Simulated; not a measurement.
A nudged elastic band was laid between two geometries of AlFH₄ (6 atoms, charge 0, multiplicity 1).

The calculation used RKS B3LYP-D4/def2-SVP.

- movable images: 7
- climbing image: yes
- spring: 5.0 eV/Å²
- optimiser: quadratic models (default)
- start path: through a guess of the saddle point
- force threshold: 0.03 eV/Å
- iteration limit: 60
- end points: relaxed

Initial state:

```xyz
6
Properties=species:S:1:pos:R:3
Al 0.007 -0.004 0.042
H 0.015 0.276 1.647
H 1.385 0.144 -0.722
H -1.389 0.079 -0.700
F 0.057 -1.930 0.821
H 0.054 -1.464 1.655
```

Final state:

```xyz
6
Properties=species:S:1:pos:R:3
Al 0.016 -0.544 -0.292
H 0.019 0.156 1.977
H 1.400 0.166 -0.549
H -1.402 0.102 -0.525
F 0.057 -2.173 0.102
H 0.037 -0.605 2.029
```

**Question.** Which bonds break or form, and what moves?

**Answer.** Bonds broken: Al1–H2, F5–H6. Bonds formed: H2–H6. AlFH4 becomes AlFH2 + H2.

**Question.** What energy profile does the band end with?

**Answer.** It converged. The highest image is number 2 of 0 to 8, 1.3 kJ/mol above the first end and 126.3 kJ/mol above the last; the last end lies 125.0 kJ/mol below the first. A vibrational analysis at the climbing image gives one clearly imaginary mode, 466i cm⁻¹: a first-order saddle point. The orbitals stay closed-shell, which can raise the energy where a bond breaks towards radicals; this wasn't checked here.

| image | path coordinate (Å) | energy (kJ/mol) | Al1–H2 (Å) | F5–H6 (Å) | H2–H6 (Å) |
| --- | --- | --- | --- | --- | --- |
| 0 | 0.00 | 0.0 | 1.63 | 0.96 | 1.74 |
| 1 | 0.19 | 0.4 | 1.65 | 0.98 | 1.50 |
| 2 | 0.38 | 1.3 | 1.69 | 1.04 | 1.27 |
| 3 | 0.60 | -11.3 | 1.77 | 1.22 | 1.03 |
| 4 | 0.83 | -55.4 | 1.87 | 1.45 | 0.86 |
| 5 | 1.05 | -94.6 | 2.02 | 1.69 | 0.79 |
| 6 | 1.27 | -115.0 | 2.17 | 1.94 | 0.77 |
| 7 | 1.50 | -123.2 | 2.30 | 2.21 | 0.76 |
| 8 | 1.72 | -125.0 | 2.37 | 2.48 | 0.76 |

**Question.** What is the geometry of the highest image?

**Answer.** 
```xyz
6
Properties=species:S:1:pos:R:3
Al 0.008 -0.115 0.004
H 0.018 0.073 1.686
H 1.401 0.155 -0.685
H -1.404 0.096 -0.664
F 0.058 -1.915 0.826
H 0.047 -1.193 1.575
```

**Question.** What are the harmonic wavenumbers there?

**Answer.** 466i, 437, 476, 623, 764, 868, 1089, 1166, 1632, 1962, 1973, 2361 cm⁻¹.

The run took 72 s on 1 thread of Intel(R) Xeon(R) Platinum 8259CL CPU @ 2.50GHz (Skylake/Cascade Lake), with other jobs on the host, peak memory 0.11 GiB.
